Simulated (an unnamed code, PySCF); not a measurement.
Complex: C2H2 (SMILES C#C) (first 4 atoms) with C2H2 (SMILES C#C); geometry from B3LYP-D3(BJ)/def2-TZVP, rigid monomers moved along the line of their centres of mass till C2···H7 is 3.81 Å.
(charge 0, multiplicity 1):
```xyz
8

C      0.73750    -0.13074    -0.66725
C     -0.43466     0.09780    -0.75003
H      1.77856    -0.33369    -0.59543
H     -1.47549     0.30065    -0.82533
C     -0.18597     0.01911     4.10312
C     -0.27095     0.02766     5.29757
H     -0.11060     0.01139     3.04060
H     -0.34629     0.03493     6.35744
```

Interaction energies are E(AB) − E(A) − E(B) at the monomers' geometry in the complex; basis-set methods are counterpoise corrected.

Cores are frozen in the correlated methods. CBS: X⁻³ extrapolation of the correlation energy, Hartree–Fock from the larger set.

The values were computed with the unnamed code; PySCF for the dispersion terms. Each number belongs to the level named beside it.

PBE/def2-TZVPPD gives -0.57 kcal/mol for the interaction energy.

### Question
How do the other levels lie against it? Give each less PBE: PBE-D3(BJ)/def2-TZVPPD, r2SCAN/def2-TZVPPD, B3LYP/def2-TZVPPD, wB97M-V/def2-TZVPPD, MP2/CBS(aug-cc-pVDZ, aug-cc-pVTZ), MP2/CBS(aug-cc-pVDZ, aug-cc-pVTZ) + ΔCCSD(T)/aug-cc-pVDZ.

### Answer
PBE-D3(BJ)/def2-TZVPPD -0.21; r2SCAN/def2-TZVPPD 0.04; B3LYP/def2-TZVPPD 0.19; wB97M-V/def2-TZVPPD -0.10; MP2/CBS(aug-cc-pVDZ, aug-cc-pVTZ) -0.11; MP2/CBS(aug-cc-pVDZ, aug-cc-pVTZ) + ΔCCSD(T)/aug-cc-pVDZ -0.09 kcal/mol. 2 of 6 lie above PBE; the widest gap is to PBE-D3(BJ)/def2-TZVPPD.
